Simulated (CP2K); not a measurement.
# AM1 run of [HO2]− (hydroperoxide(1-))

Aim: the energy change on altering one bond length of [HO2]− (hydroperoxide(1-)) at AM1, from 2 runs. 

The calculation is run with CP2K 2026.2.

5 further runs of the same task are left out: 3 that didn't finish, 2 set aside as unsound or not needed.

### Step 1. The molecule

The species is [HO2]− (3 atoms), meant as a singlet with charge -1. SMILES: `[O-]O`. Geometry: relaxed at PBE0-D4/def2-TZVPD.

Bond lengths: O1–O2 1.479 Å, O2–H3 0.961 Å. Angles: O1–O2–H3 100.1°.

### Step 2. The energy at AM1

File molecule.xyz:

```xyz
3

O     -0.357760     1.025590    -0.080830
O     -0.242260    -0.445880    -0.180750
H      0.600030    -0.579720     0.261570
```

File molecule.inp:

```
&FORCE_EVAL
  METHOD QS
  &DFT
    CHARGE -1
    # Quickstep
    &QS
      METHOD AM1
      EPS_DEFAULT 1.0E-10
      &SE
        &COULOMB
          CUTOFF [angstrom] 50
          RC_RANGE [angstrom] 0
        &END
        &EXCHANGE
          CUTOFF [angstrom] 50
          RC_RANGE [angstrom] 0
        &END
      &END
    &END
    &POISSON
      PERIODIC NONE
      POISSON_SOLVER ANALYTIC
    &END
    &SCF
      SCF_GUESS ATOMIC
      EPS_SCF 1.0E-07
      MAX_SCF 30
      &OT
        MINIMIZER CG
        PRECONDITIONER FULL_ALL
      &END
      &OUTER_SCF
        EPS_SCF 1.0E-07
        MAX_SCF 5
      &END
    &END
    # extra output
    &PRINT
      &MOMENTS
        PERIODIC F
        REFERENCE COM
        MAX_MOMENT 1
      &END
      &MO_CUBES
        NLUMO 1
        NHOMO -1
        WRITE_CUBE F
      &END
      &HIRSHFELD OFF
      &END
    &END
  &END
  # atoms, cell and kinds
  &SUBSYS
    &CELL
      ABC 9 9.6 8.4
      PERIODIC NONE
    &END
    &TOPOLOGY
      COORD_FILE_NAME molecule.xyz
      COORD_FILE_FORMAT XYZ
      &CENTER_COORDINATES
      &END
    &END
  &END
&END

&GLOBAL
  PROJECT molecule
  RUN_TYPE ENERGY
  PRINT_LEVEL MEDIUM
&END
```

The run is started by

```bash
$ OMP_NUM_THREADS=1 cp2k.psmp molecule.inp > molecule.out
```

The program printed:

```text
CP2K| version string:                                       CP2K version 2026.2
[...]
 GLOBAL| Method name                                                        CP2K
[...]
 GLOBAL| Run type                                                         ENERGY
[...]
                             - Atoms:                                          3
[...]
                             - Spherical basis functions:                      9
[...]
 Number of electrons:                                                         14
[...]
     1 OT CG       0.15E+00    0.0     0.38672424       -22.8369622930 -2.28E+01
[...]
    24 OT CG       0.12E+00    0.0     0.00000009       -23.9234530455 -4.12E-13
  *** SCF run converged in    24 steps ***
  Core-core repulsion energy [eV]:                            411.56338828161233
  Core Hamiltonian energy [eV]:                             -1137.41126482768914
  Two-electron integral energy [eV]:                          149.71522510249542
  Electronic energy [eV]:                                   -1062.55365227644143
  Total energy [eV]:                                         -650.99026399482909
  Atomic reference energy [eV]:                               651.02026833960338
  Heat of formation [kcal/mol]:                                 0.69191668265354
[...]
 SE_DIPOLE| Moment [Debye]         -1.20738765       1.95477012      -0.43924011
 SE_DIPOLE| Derivative [a.u.]       0.00000000       0.00000000       0.00000000
 *** WARNING in qs_scf_post_se.F:140 :: Printing of MO cube files not ***
 *** implemented for Semi-Empirical method.                           ***
 ENERGY| Total FORCE_EVAL ( QS ) energy [hartree]            -23.923453045478972
[...]
```

Run time: 1.4 s. Hardware: 1 thread of Intel Xeon Platinum 8488C (Sapphire Rapids), shared host; peak memory 0.19 GiB.

### Step 3. The distorted shape, same level

File molecule.xyz:

```xyz
3

O     -0.392411     1.467044    -0.050853
O     -0.242260    -0.445880    -0.180750
H      0.600030    -0.579720     0.261570
```

File job.inp:

```
&GLOBAL
   PROJECT job
   RUN_TYPE ENERGY
   PRINT_LEVEL MEDIUM
&END GLOBAL

&FORCE_EVAL
   METHOD Quickstep
   &DFT
      CHARGE -1
      &QS
         METHOD AM1
         EPS_DEFAULT 1.0E-10
         &SE
            &COULOMB
               CUTOFF [angstrom] 50
               RC_RANGE [angstrom] 0
            &END COULOMB
            &EXCHANGE
               CUTOFF [angstrom] 50
               RC_RANGE [angstrom] 0
            &END EXCHANGE
         &END SE
      &END QS
      &POISSON
         PERIODIC NONE
         POISSON_SOLVER ANALYTIC
      &END POISSON
      &SCF
         SCF_GUESS ATOMIC
         EPS_SCF 1.0E-07
         MAX_SCF 30
         &OT
            MINIMIZER CG
            PRECONDITIONER FULL_ALL
         &END OT
         &OUTER_SCF
            EPS_SCF 1.0E-07
            MAX_SCF 5
         &END OUTER_SCF
      &END SCF
      &PRINT
         &MOMENTS
            PERIODIC F
            REFERENCE COM
            MAX_MOMENT 1
         &END MOMENTS
         &MO_CUBES
            NLUMO 1
            NHOMO -1
            WRITE_CUBE F
         &END MO_CUBES
         &HIRSHFELD OFF
         &END HIRSHFELD
      &END PRINT
   &END DFT
   &SUBSYS
      &CELL
         ABC 9 10 8.4
         PERIODIC NONE
      &END CELL
      &TOPOLOGY
         COORD_FILE_NAME molecule.xyz
         COORD_FILE_FORMAT XYZ
         &CENTER_COORDINATES
         &END CENTER_COORDINATES
      &END TOPOLOGY
   &END SUBSYS
&END FORCE_EVAL
```

The run is started by

```bash
$ OMP_NUM_THREADS=1 cp2k.psmp -i job.inp -o job.out
```

The program printed:

```text
CP2K| version string:                                       CP2K version 2026.2
[...]
 GLOBAL| Method name                                                        CP2K
[...]
 GLOBAL| Run type                                                         ENERGY
[...]
                             - Atoms:                                          3
[...]
                             - Spherical basis functions:                      9
[...]
 Number of electrons:                                                         14
[...]
     1 OT CG       0.15E+00    0.0     0.32423103       -23.0839534391 -2.31E+01
[...]
     1 OT CG       0.15E+00    0.0     0.00000005       -23.8651519726 -5.33E-14
  *** SCF run converged in     1 steps ***
  Core-core repulsion energy [eV]:                            345.97801795608245
  Core Hamiltonian energy [eV]:                             -1129.06749850852043
  Two-electron integral energy [eV]:                          267.37133886218345
  Electronic energy [eV]:                                    -995.38182907742862
  Total energy [eV]:                                         -649.40381112134617
  Atomic reference energy [eV]:                               651.02026833960338
  Heat of formation [kcal/mol]:                                37.27639195324096
[...]
 SE_DIPOLE| Moment [Debye]         -1.00870355       0.29514611      -0.51480769
 SE_DIPOLE| Derivative [a.u.]       0.00000000       0.00000000       0.00000000
 *** WARNING in qs_scf_post_se.F:140 :: Printing of MO cube files not ***
 *** implemented for Semi-Empirical method.                           ***
 ENERGY| Total FORCE_EVAL ( QS ) energy [hartree]            -23.865151972595438
[...]
```

Run time: 1.7 s. Hardware: 1 thread of Intel Xeon Platinum 8488C (Sapphire Rapids), shared host; peak memory 0.18 GiB.

### Step 4. Summary of results

At AM1:

```
                                                         quantity          value
                                        first shape: total energy   -23.92345 Eh
                                   first shape: heat of formation   0.7 kcal/mol
                                    distorted shape: total energy   -23.86515 Eh
                               distorted shape: heat of formation  37.3 kcal/mol
energy change with the O1–O2 bond stretched from 1.479 to 1.923 Å       1.586 eV
```

With the O1–O2 bond stretched from 1.479 to 1.923 Å the energy rises by 1.59 eV (37 kcal/mol). The first shape isn't relaxed at this level, so the change isn't measured from a minimum.
